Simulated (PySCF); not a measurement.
Isomers of C5H11P, one conformer each; single-point electronic energies without zero-point terms and without any empirical dispersion term.

Computed with PySCF at PBE0/pcSseg-1, non-relativistic, each on one gas-phase PBE0-D3(BJ)/def2-SVP geometry that isn't relaxed in the solvent. The solvent is an IEF-PCM continuum (cavity from Bondi-type radii × 1.2). The model holds no explicit solvent molecules, cavitation or dispersion.

```tsv
isomer	relative energy, gas (kJ/mol)	dipole (D)
`C=CCPCC`	0.0	1.35
`CCPC1CC1`	9.1	1.40
```

Task: How do the relative energies look in chloroform (ε = 4.711)?

Result: 
```
    isomer  relative energy, solvent (kJ/mol)  E(solvent) − E(gas) (kJ/mol)  dipole in solvent (D)
 `C=CCPCC`                                0.0                          -9.5                   1.73
`CCPC1CC1`                               10.5                          -8.2                   1.75
```

The order is unchanged. Conformers: `[CH2:1]=[CH:2][CH2:3][PH:4][CH2:5][CH3:6]` with C1–C2–C3–P4 -112°, C2–C3–P4–C5 171°, C3–P4–C5–C6 -169°; `[CH3:1][CH2:2][PH:3][CH:4]1[CH2:5][CH2:6]1` with C1–C2–P3–C4 168°, C2–P3–C4–C5 -64°. `C=CCPCC` gains most from the continuum, while `CCPC1CC1` has the largest gas-phase dipole. The gains span 1.3 kJ/mol, the gas-phase energies 9.1 kJ/mol.

Cost: 4 timed runs behind this (PBE0/pcSseg-1 NMR shielding; inputs of 17 atoms) took 9.2 to 24 s of wall time each, on one thread of AMD EPYC 9R45 or Intel Xeon Platinum 8488C. The hosts were shared with other jobs, which can slow a run.
